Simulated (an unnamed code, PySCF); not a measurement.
This unnamed-code input computes a CCSD(T)/cc-pVDZ energy:

Unnamed-code input:
```yaml
crystal:
  periodic: [false, false, false]
  atoms:
    - {symbol: F, position_ang: [-1.02012856, -0.25279695, 0.03047619]}
    - {symbol: C, position_ang: [-0.03126398, 0.59606588, 0.00107136]}
    - {symbol: F, position_ang: [1.04097121, -0.14458031, -0.03119043]}
basis:
  gaussian:
    orbitals: cc-pVDZ
magnetization: {spin_polarized: false}
correlation: {method: ccsd_t, electrons: outside_noble_gas}
```

Problem. Write an input for the same energy in PySCF and say what it gives.

Solution. 
```python
from pyscf import gto, scf, mp, cc as ccmod

mol = gto.M(
    atom='''
    F    -1.02012856   -0.25279695    0.03047619
    C    -0.03126398    0.59606588    0.00107136
    F     1.04097121   -0.14458031   -0.03119043
    ''',
    basis='cc-pvdz',
    charge=0,
    spin=0,
    verbose=4,
)

mf = scf.RHF(mol)
mf.conv_tol = 1e-10
mf.max_cycle = 100
mf.kernel()
mp2 = mp.MP2(mf, frozen=3).run()
cc = ccmod.CCSD(mf, frozen=3)
cc.max_cycle = 100
cc.kernel()
et = cc.ccsd_t()
print(f'E(CCSD(T)) = {cc.e_tot + et:.9f}')
```
It gives -237.18335 Eh, and the unnamed code -237.18334 Eh, a difference of 0.01 mEh.
